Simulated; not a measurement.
Molecule: CHO, net charge 0, doublet state. It need not be the lowest isomer of its formula. 
Geometry from a B3LYP-D3(BJ)/def2-TZVP optimisation:
```
C
O 1 1.1718
H 1 1.1249 2 124.43
```
Charge 0, spin multiplicity 2.

Computed values are from the program. Correlated levels leave the core frozen unless marked. UHF or UKS for open shells. Spin-orbit coupling is left out. No relativistic terms. Basis-set limits of correlation are two-point, X^-3; Hartree-Fock from the larger set.

### Question
What is the T1 diagnostic at CCSD/aug-cc-pVQZ?

### Answer
0.022.

### Question
What is the atomisation energy De at CCSD(T)/CBS(aug-cc-pVTZ,aug-cc-pVQZ)?

### Answer
1163.7 kJ/mol.

### Question
What is the total energy at CCSD(T)/CBS(aug-cc-pVTZ,aug-cc-pVQZ)?

### Answer
-113.7364 Eh.

### Question
What is the dipole moment at CCSD(T)/aug-cc-pVDZ?

### Answer
1.57 D.
